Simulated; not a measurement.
in.yaml

```yaml
crystal:
  periodic: [false, false, false]
  atoms:
    - {symbol: Na, position_ang: [0.000000, 0.000000, 0.000000]}
    - {symbol: Na, position_ang: [0.000000, 0.000000, 3.538800]}
basis:
  gaussian: {orbitals: pcseg-2}
magnetization: {spin_polarized: false, initial_magnetization: 2}
hamiltonian: {pseudopotentials: {relativity: scalar}}
correlation: {method: fic_nevpt4_sd, electrons: outside_noble_gas, active_space: {window: {electrons: 2, orbitals: 7}}}
scf: {lower_state_search: off}
```

```sh
$ dft run in.yaml --threads 1 --pin off --events-out ev --progress --plain --max-ram 2393MiB
```

Log:

```
these checks for a lower state are left out or cut short: stability, starts, cluster_reference, orbital_swaps, neighbouring_geometries, increment
330 factors; integrals over basis functions are off by at most 7.6e-4 eV
mean field evaluation 1: about -8818.4138 eV, gradient 2.0e0 eV
mean field evaluation 2: about -8818.4179 eV, gradient 2.0e0 eV
mean field evaluation 4: about -8818.6140 eV, gradient 6.4e-1 eV
mean field evaluation 8: about -8818.6262 eV, gradient 7.7e-4 eV
mean field -8818.62624783 eV, -324.0785371282 hartree, gradient 7.4e-6 eV, S^2 2.000000; 0 other end points of the search recorded, 0 dependent functions left out
reference -8818.62624783 eV, -324.0785371282 hartree; 12, 10 occupied and 26, 28 virtual orbitals, 330 factors
state -8818.68918195 eV, -324.0808499145 hartree
state -8818.68918195 eV, -324.0808499145 hartree; corrected -8818.70441261 eV, -324.0814096310 hartree
WARN: 1 active orbitals are nearly empty or full. The corrections depend on them more than the energy does, and are more stable in an active space without them
Total energy: -8818.70441261 eV, -324.0814096310 hartree
Relativity: scalar
Checks for a lower state left out: stability, starts, cluster_reference, orbital_swaps, neighbouring_geometries, increment
```

Natural occupations: 0.9907 0.9907 0.0058 0.0058 0.0035 0.0035 0.0000.

Ran on 1 thread of Arm Neoverse V2, shared host: 1.3 s wall, 0.12 GiB peak host memory.
